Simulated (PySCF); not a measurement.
CH2F2, charge -1, doublet, at the geometry of the source list (a state made from the parent by changing its charge; the spin is typed, not shown lowest) (in this run its highest filled SCF level lies above zero, so its values depend strongly on the basis, on diffuse functions most of all). Base run: PBE/6-31G** (PySCF).

Input for PySCF:
```python
from pyscf import gto, scf, dft

mol = gto.Mole()
mol.atom = '''
    F    -1.066300   -0.744400   -0.067500
    C    -0.002300    0.074600    0.008200
    F     1.109400   -0.676100   -0.088800
    H    -0.008300    0.572800    0.987100
    H    -0.032500    0.773100   -0.839000
'''
mol.basis = '6-31g**'
mol.charge = -1
mol.spin = 1
mol.verbose = 4
mol.build()

mf = dft.UKS(mol)
mf.xc = 'pbe'
mf.kernel()
```

Each row names what was changed in the base input (with any setting that the change needs).

```tsv
change	ΔE vs base (µEh)	SCF cycles	<S^2>	outcome
base	0.0	11	0.753	converged
diis_space = 2	0.0	37	0.753	converged
init_guess = atom	0.0	11	0.753	converged
conv_tol = 1e-4	0.1	7	0.753	converged
conv_tol = 1e-12	0.0	12	0.753	converged
init_guess = sap	0.0	11	0.753	converged
solver = newton; init_guess = 1e	0.0	-	0.753	converged
level_shift = 1.0 (with mf.max_cycle = 100)	-	100	-	not converged
diis_space = 4	0.0	12	0.753	converged
level_shift = 0.3 (with mf.max_cycle = 100)	-	100	-	not converged
diis = off; damp = 0.6 (with mf.diis_start_cycle = 200; with mf.max_cycle = 150)	0.0	20	0.753	converged
diis = off (with mf.max_cycle = 100)	-	100	-	not converged
diis_space = 12	0.0	11	0.753	converged
```

Open shells are given as the SCF converged; they aren't shown to be the lowest states, and a large step between rows can be another state.
